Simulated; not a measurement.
# Cerium, fcc under r²SCAN: convergence with the plane-wave cutoff, part 2 of 2

A convergence test of the plane-wave cutoff. The geometry was relaxed under r²SCAN beforehand and stays fixed; 9 values are run, from 150 to 800 eV. Wanted are the values from which on the energy stays within 10 and 1 meV/atom, and the pressure within 0.5 GPa, of the last run. Within the series other settings stay, but some runs also write fields, which adds to their time. Spin polarisation is left out.

DFT r²SCAN, plane waves with PAW, scalar-relativistic.

**7. Cutoff 350 eV**

The run at 350 eV.

input.yaml

```yaml
crystal:
  lattice:
    - [0.0, 2.3390384114, 2.3390384114]
    - [2.3390384114, 0.0, 2.3390384114]
    - [2.3390384114, 2.3390384114, 0.0]
  atoms:
    - { symbol: Ce, position: [0.0, 0.0, 0.0] }
hamiltonian:
  xc: r2scan
  pseudopotentials:
    kind: paw
    paw:
      Ce: "pseudopotentials/Ce.paw"
basis:
  ecutwfc: 350
  fft_grid_basis: typed
kpoints:
  mp_grid: { grid: [12, 12, 12], shift: [0, 0, 0] }
magnetization:
  spin_polarized: false
scf:
  occupations: { method: fermi_dirac, width: 0.1 }
  lower_state_search: "off"
output:
  stress: true
```

The run is started by

```sh
$ dft run input.yaml --threads 2 --pin off --max-ram 5120MiB --backend cpu --events-out ev --progress --plain --runs-dir out
```

Log, cut to the lines that bear on the results:

```text
Warning: basis.ecutwfc = 350 eV is below the records' recommended 500 eV, and the density's cutoff is lower with it unless basis.ecutrho_ratio is high enough to keep the records' density cutoff: compare with a run at a higher cutoff
Warning: RAYON_NUM_THREADS=2 ignored (pool sized by the plan → 2); use --threads N
band count auto-derived: 16, from the close of a first SCF at 10 (N_el = 12.0; filled up to band 6; 10 by the electrons, moments and atoms)
[...]
Pseudopotentials: kind: paw
Pseudopotential: Ce, paw, valence charge 12, recommended cutoff 500 eV (meta_gga), <dir>
Functional definition: r2SCAN
[...]
Crystal: 1 atoms, lattice volume = 25.594 Å³
Basis set: ecut = 350 eV, 339 PW (Γ), exchange–correlation on 96×96×96 points (64 copies of the dense FFT grid, shifted against one another)
Bands: 10, of which v1, the nominal top of the filled ones, is band 6 counted from 1 (5 counted from 0)
Symmetry: 48 space group operations
Space group: Fm-3m (ITA 225), of the structure as read, at distance tolerance 2.9e-5 Å
[...]
The result of the SCF on 10 bands, without forces or a stress, told ahead of the SCF on all bands, whose result is the run's:
SCF converged after 11 iterations
Free energy (F): -6589.724224 eV
[...]
E sigma→0 (E₀):  -6589.691761 eV
Entropy (-TS):   -0.064926 eV (-64.926 meV/atom)
Fermi energy:    17.177444 eV
[...]
--- Band table (eV; the first three rows and the last of 72) ---
  k-point 0: bands = ["-19.0073", "0.4322", "0.4322", "0.4322", "14.3470", "16.8342", "17.6168", "17.6168", "17.6168", "18.5920"]
[...]
SCF iter   3: F=-6589.724241 eV  HF=-6589.724241 eV  |F-HF|=2.20e-10  |Δ(HF+E_count)|=   2.04e-8  Δρ=1.69e-6  dr2=3.30e-10  dr2_τ=1.29e-11  ethr=2.94e-10  ⟨swp⟩=2.0  Hψ=3567  notcnv=0
[...]
SCF converged after 14 iterations (11 of them on 10 bands)
Free energy (F): -6589.724241 eV
[...]
E sigma→0 (E₀):  -6589.691693 eV
Entropy (-TS):   -0.065095 eV (-65.095 meV/atom)
Fermi energy:    17.177423 eV
[...]
--- Stress (GPa, compression-positive) ---
       -0.091556       0.000000      -0.000000
        0.000000      -0.091556       0.000000
       -0.000000       0.000000      -0.091556
  P = ⅓ Tr σ = -0.0916 GPa (-0.916 kbar)
--- Band table (eV; the first three rows and the last of 72) ---
[...]
```

Wall time 2.5 s (2 threads of AMD EPYC 7R43 (Zen 3), shared host); peak memory 0.38 GiB.

**8. Cutoff 420 eV**

The run at 420 eV.

Edit input.yaml of step 7 so:

```diff
@@ -14,3 +14,3 @@
 basis:
-  ecutwfc: 350
+  ecutwfc: 420
   fft_grid_basis: typed
@@ -25 +25,5 @@
   stress: true
+  write_density: true
+  write_potential: true
+  elf: true
+  volumetric_format: npy
```

The run is started by

```sh
$ dft run input.yaml --threads 2 --pin off --max-ram 5120MiB --backend cpu --events-out ev --progress --plain --runs-dir out
```

Log, cut to the lines that bear on the results:

```text
Warning: basis.ecutwfc = 420 eV is below the records' recommended 500 eV, and the density's cutoff is lower with it unless basis.ecutrho_ratio is high enough to keep the records' density cutoff: compare with a run at a higher cutoff
Warning: RAYON_NUM_THREADS=2 ignored (pool sized by the plan → 2); use --threads N
band count auto-derived: 16, from the close of a first SCF at 10 (N_el = 12.0; filled up to band 6; 10 by the electrons, moments and atoms)
[...]
[... 3 set-up lines as earlier in the session ...]
[...]
Crystal: 1 atoms, lattice volume = 25.594 Å³
Basis set: ecut = 420 eV, 531 PW (Γ), exchange–correlation on 96×96×96 points (64 copies of the dense FFT grid, shifted against one another)
Bands: 10, of which v1, the nominal top of the filled ones, is band 6 counted from 1 (5 counted from 0)
[... 2 set-up lines as earlier in the session ...]
[...]
The result of the SCF on 10 bands, without forces or a stress, told ahead of the SCF on all bands, whose result is the run's:
SCF converged after 11 iterations
Free energy (F): -6589.728518 eV
[...]
E sigma→0 (E₀):  -6589.696011 eV
Entropy (-TS):   -0.065014 eV (-65.014 meV/atom)
Fermi energy:    17.175931 eV
[...]
--- Band table (eV; the first three rows and the last of 72) ---
  k-point 0: bands = ["-19.0068", "0.4364", "0.4364", "0.4364", "14.3431", "16.8324", "17.6137", "17.6137", "17.6137", "18.5833"]
[...]
SCF iter   3: F=-6589.728535 eV  HF=-6589.728535 eV  |F-HF|=1.05e-10  |Δ(HF+E_count)|=   1.26e-7  Δρ=2.28e-6  dr2=1.08e-9  dr2_τ=6.56e-11  ethr=8.33e-10  ⟨swp⟩=7.7  Hψ=7120  notcnv=0
[...]
SCF converged after 14 iterations (11 of them on 10 bands)
Free energy (F): -6589.728535 eV
[...]
E sigma→0 (E₀):  -6589.695946 eV
Entropy (-TS):   -0.065178 eV (-65.178 meV/atom)
Fermi energy:    17.176056 eV
[...]
--- Stress (GPa, compression-positive) ---
       -0.111860       0.000000       0.000000
       -0.000000      -0.111860      -0.000000
       -0.000000       0.000000      -0.111860
  P = ⅓ Tr σ = -0.1119 GPa (-1.119 kbar)
--- Band table (eV; the first three rows and the last of 72) ---
[...]
```

Run time: 2.9 s. Hardware: 2 threads of AMD EPYC 7R43 (Zen 3), shared host; peak memory 0.39 GiB.

**9. Cutoff 500 eV**

The run at 500 eV.

Edit input.yaml of step 8 so:

```diff
@@ -14,3 +14,3 @@
 basis:
-  ecutwfc: 420
+  ecutwfc: 500
   fft_grid_basis: typed
@@ -25,5 +25 @@
   stress: true
-  write_density: true
-  write_potential: true
-  elf: true
-  volumetric_format: npy
```

The run is started by

```sh
$ dft run input.yaml --threads 2 --pin off --max-ram 5120MiB --backend cpu --events-out ev --progress --plain --runs-dir out
```

Log, cut to the lines that bear on the results:

```text
Warning: RAYON_NUM_THREADS=2 ignored (pool sized by the plan → 2); use --threads N
band count auto-derived: 16, from the close of a first SCF at 10 (N_el = 12.0; filled up to band 6; 10 by the electrons, moments and atoms)
[...]
[... 3 set-up lines as earlier in the session ...]
[...]
Crystal: 1 atoms, lattice volume = 25.594 Å³
Basis set: ecut = 500 eV, 645 PW (Γ), exchange–correlation on 100×100×100 points (64 copies of the dense FFT grid, shifted against one another)
Bands: 10, of which v1, the nominal top of the filled ones, is band 6 counted from 1 (5 counted from 0)
[... 2 set-up lines as earlier in the session ...]
k-points: 72 of 1728
[...]
SCF converged after 11 iterations
Free energy (F): -6589.731356 eV
[...]
E sigma→0 (E₀):  -6589.698845 eV
Entropy (-TS):   -0.065023 eV (-65.023 meV/atom)
Fermi energy:    17.175246 eV
[...]
--- Band table (eV; the first three rows and the last of 72) ---
  k-point 0: bands = ["-19.0051", "0.4381", "0.4381", "0.4381", "14.3418", "16.8315", "17.6128", "17.6128", "17.6128", "18.5823"]
[...]
SCF iter   3: F=-6589.731374 eV  HF=-6589.731374 eV  |F-HF|=2.64e-11  |Δ(HF+E_count)|=   6.63e-8  Δρ=1.88e-6  dr2=7.63e-10  dr2_τ=3.80e-11  ethr=8.14e-10  ⟨swp⟩=3.0  Hψ=3961  notcnv=0
[...]
SCF converged after 14 iterations (11 of them on 10 bands)
Free energy (F): -6589.731374 eV
[...]
E sigma→0 (E₀):  -6589.698779 eV
Entropy (-TS):   -0.065190 eV (-65.190 meV/atom)
Fermi energy:    17.175306 eV
[...]
--- Stress (GPa, compression-positive) ---
       -0.127019      -0.000000      -0.000000
       -0.000000      -0.127019       0.000000
       -0.000000      -0.000000      -0.127019
  P = ⅓ Tr σ = -0.1270 GPa (-1.270 kbar)
--- Band table (eV; the first three rows and the last of 72) ---
[...]
```

It took 3.4 s on 2 threads of AMD EPYC 7R43 (Zen 3), shared host; peak memory 0.41 GiB.

**10. Cutoff 600 eV**

The run at 600 eV.

Edit input.yaml of step 9 so:

```diff
@@ -14,3 +14,3 @@
 basis:
-  ecutwfc: 500
+  ecutwfc: 600
   fft_grid_basis: typed
```

The run is started by

```sh
$ dft run input.yaml --threads 2 --pin off --max-ram 5120MiB --backend cpu --events-out ev --progress --plain --runs-dir out
```

Log, cut to the lines that bear on the results:

```text
Warning: RAYON_NUM_THREADS=2 ignored (pool sized by the plan → 2); use --threads N
band count auto-derived: 16, from the close of a first SCF at 10 (N_el = 12.0; filled up to band 6; 10 by the electrons, moments and atoms)
[...]
[... 3 set-up lines as earlier in the session ...]
[...]
Crystal: 1 atoms, lattice volume = 25.594 Å³
Basis set: ecut = 600 eV, 869 PW (Γ), exchange–correlation on 108×108×108 points (64 copies of the dense FFT grid, shifted against one another)
Bands: 10, of which v1, the nominal top of the filled ones, is band 6 counted from 1 (5 counted from 0)
[... 2 set-up lines as earlier in the session ...]
k-points: 72 of 1728
[...]
SCF converged after 11 iterations
Free energy (F): -6589.732092 eV
[...]
E sigma→0 (E₀):  -6589.699579 eV
Entropy (-TS):   -0.065025 eV (-65.025 meV/atom)
Fermi energy:    17.175216 eV
[...]
--- Band table (eV; the first three rows and the last of 72) ---
  k-point 0: bands = ["-19.0046", "0.4384", "0.4384", "0.4384", "14.3418", "16.8315", "17.6128", "17.6128", "17.6128", "18.5822"]
[...]
SCF iter   3: F=-6589.732110 eV  HF=-6589.732110 eV  |F-HF|=3.27e-11  |Δ(HF+E_count)|=   5.02e-8  Δρ=5.68e-7  dr2=1.92e-11  dr2_τ=4.94e-12  ethr=7.05e-10  ⟨swp⟩=2.8  Hψ=3720  notcnv=0
[...]
SCF converged after 14 iterations (11 of them on 10 bands)
Free energy (F): -6589.732110 eV
[...]
E sigma→0 (E₀):  -6589.699513 eV
Entropy (-TS):   -0.065194 eV (-65.194 meV/atom)
Fermi energy:    17.175250 eV
[...]
--- Stress (GPa, compression-positive) ---
       -0.126963      -0.000000       0.000000
       -0.000000      -0.126963       0.000000
        0.000000       0.000000      -0.126963
  P = ⅓ Tr σ = -0.1270 GPa (-1.270 kbar)
--- Band table (eV; the first three rows and the last of 72) ---
[...]
```

It took 4.6 s on 2 threads of AMD EPYC 7R43 (Zen 3), shared host; peak memory 0.45 GiB.

**11. Cutoff 800 eV**

The run at 800 eV.

Edit input.yaml of step 10 so:

```diff
@@ -14,3 +14,3 @@
 basis:
-  ecutwfc: 600
+  ecutwfc: 800
   fft_grid_basis: typed
```

The run is started by

```sh
$ dft run input.yaml --threads 2 --pin off --max-ram 5120MiB --backend cpu --events-out ev --progress --plain --runs-dir out
```

Log, cut to the lines that bear on the results:

```text
Warning: RAYON_NUM_THREADS=2 ignored (pool sized by the plan → 2); use --threads N
band count auto-derived: 16, from the close of a first SCF at 10 (N_el = 12.0; filled up to band 6; 10 by the electrons, moments and atoms)
[...]
[... 3 set-up lines as earlier in the session ...]
[...]
Crystal: 1 atoms, lattice volume = 25.594 Å³
Basis set: ecut = 800 eV, 1363 PW (Γ), exchange–correlation on 128×128×128 points (64 copies of the dense FFT grid, shifted against one another)
Bands: 10, of which v1, the nominal top of the filled ones, is band 6 counted from 1 (5 counted from 0)
[... 2 set-up lines as earlier in the session ...]
k-points: 72 of 1728
[...]
SCF converged after 11 iterations
Free energy (F): -6589.732273 eV
[...]
E sigma→0 (E₀):  -6589.699760 eV
Entropy (-TS):   -0.065027 eV (-65.027 meV/atom)
Fermi energy:    17.175279 eV
[...]
--- Band table (eV; the first three rows and the last of 72) ---
  k-point 0: bands = ["-19.0046", "0.4385", "0.4385", "0.4385", "14.3419", "16.8315", "17.6128", "17.6128", "17.6128", "18.5823"]
[...]
SCF iter   3: F=-6589.732291 eV  HF=-6589.732291 eV  |F-HF|=2.09e-11  |Δ(HF+E_count)|=   5.39e-8  Δρ=7.07e-7  dr2=3.74e-11  dr2_τ=6.98e-12  ethr=7.38e-10  ⟨swp⟩=2.9  Hψ=3731  notcnv=0
[...]
SCF converged after 14 iterations (11 of them on 10 bands)
Free energy (F): -6589.732291 eV
[...]
E sigma→0 (E₀):  -6589.699693 eV
Entropy (-TS):   -0.065196 eV (-65.196 meV/atom)
Fermi energy:    17.175315 eV
[...]
--- Stress (GPa, compression-positive) ---
       -0.122570      -0.000000       0.000000
       -0.000000      -0.122570      -0.000000
       -0.000000       0.000000      -0.122570
  P = ⅓ Tr σ = -0.1226 GPa (-1.226 kbar)
--- Band table (eV; the first three rows and the last of 72) ---
[...]
```

Run time: 6 s. Hardware: 2 threads of AMD EPYC 7R43 (Zen 3), shared host; peak memory 0.54 GiB.

**12. All values side by side**

Differences are taken from the run at 800 eV.

```tsv
cutoff (eV)	plane waves at Γ	E(σ → 0) (meV/atom)	P (GPa)	SCF cycles	CPU time
150	113	11519.41	35.11	13	2.1 s
200	169	2174.65	-7.15	14	2.6 s
250	259	336.21	0.01	13	2.9 s
300	307	38.99	-0.10	14	3.5 s
350	339	8.00	-0.09	14	4.7 s
420	531	3.75	-0.11	14	5.4 s
500	645	0.91	-0.13	14	6.4 s
600	869	0.18	-0.13	14	8.7 s
800	1363	0.00	-0.12	14	12 s
```

**13. Summary of results**

This closing draws on all 2 parts.

```
                                                                      quantity                                 value
                                   E(σ → 0) stays within 10 meV/atom of 800 eV                        from 350 eV on
                                              E(σ → 0) stays within 1 meV/atom                        from 500 eV on
                                                 pressure stays within 0.5 GPa                        from 250 eV on
                                                            pressure at 800 eV                             -0.12 GPa
                                               CPU time, dearest over cheapest                                   5.6
run at the usual settings (mesh 15×15×15 against the series' 12×12×12, 500 eV)  +2.3 meV/atom from 800 eV, -0.13 GPa
```

In words: The far end, 150 eV, lies +11519 meV/atom and +35.2 GPa from the yardstick. The energy falls at each step up in cutoff, as the variational principle asks. 1 meV/atom is reached at 500 eV; energy differences often converge earlier, as errors cancel. The cell taken over is 26 % smaller than the measured one (34.37 Å³/atom, COD), which weighs on all values here. The f occupation was not searched in full, so a lower state may exist.
